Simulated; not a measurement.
1T (CdI2-type) TiTe2, treated with RPBE (PAW).

Numerical settings: plane-wave cutoff 520 eV, 18×18×10 k mesh (along the axes of the cell as run), Fermi–Dirac smearing 0.05 eV, no spin polarisation, scalar-relativistic PAW data made under PBE.

Computed at the level's own relaxed cell.

Q: Estimate the volume per atom, bulk modulus, lattice parameter a and lattice parameter c that the calculation returns.

A: 
- volume per atom: 38.25 Å³/atom
- bulk modulus: 1.19 GPa
- lattice parameter a: 3.811 Å
- lattice parameter c: 9.125 Å

The run finds no gap.

Note: for a layered or molecular solid the relaxed cell lies over 5 % above the published volume, where the minimum can be shallow; the cell comes from a level without a dispersion term, which matters for the spacing of layers, chains or molecules; the volume lies 43 % above that of the published cell; the bulk modulus comes from volumes at which shape and atoms were relaxed.

Spin–orbit coupling is not included; it can open a gap where bands touch, and shift volumes and moduli.

The computed numbers hold no vibrational or temperature effects.

The program is a first-principles code.
